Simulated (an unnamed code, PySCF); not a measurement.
System: sulfur hexafluoride, SF6, net charge 0, singlet state. 
Geometry from a B3LYP-D3(BJ)/def2-TZVP (unnamed code) optimisation:
```xyz
7

F      0.6290    -0.4582    -1.3732
S      0.0000     0.0000     0.0000
F      1.2744    -0.5348     0.7623
F     -0.6866    -1.4125     0.1568
F     -1.2744     0.5348    -0.7623
F      0.6866     1.4125    -0.1568
F     -0.6290     0.4582     1.3732
```
Charge 0, spin multiplicity 1.


Quantity: enthalpy of formation at 298 K (from the atomisation energy, B3LYP-D3(BJ)/def2-TZVP harmonic zero-point and thermal terms from the unnamed code, and the atoms' enthalpies of formation in the G2/97 table; no spin-orbit terms, and no core term in the frozen-core levels), in eV. Valence correlation only, unless marked. UHF or UKS for open shells. No spin-orbit coupling. Non-relativistic. The coupled-cluster limit lacks core correlation, which all-electron functionals hold. Basis-set limits of correlation are two-point, X^-3; Hartree-Fock from the larger set. The bracket is a focal-point correction in the basis named.

| level | program | enthalpy of formation at 298 K (eV) |
|---|---|---|
| HF/aug-cc-pV(T+d)Z | unnamed code | -2.15 |
| HF/cc-pV(Q+d)Z | unnamed code | -2.21 |
| BHLYP-D3(BJ)/def2-TZVPD | unnamed code + dftd3 | -9.90 |
| TPSSh/def2-TZVPD | PySCF | -12.12 |
| RI-MP2/aug-cc-pV(Q+d)Z | unnamed code | -14.51 |

Question: Estimate the value at RI-MP2/CBS(cc-pV(T+d)Z,cc-pV(Q+d)Z)+[CCSD(T)-MP2]/cc-pV(T+d)Z as computed with the unnamed code.

Answer: -12.83 eV, so RI-MP2/aug-cc-pV(Q+d)Z differs from it by -1.68 eV.
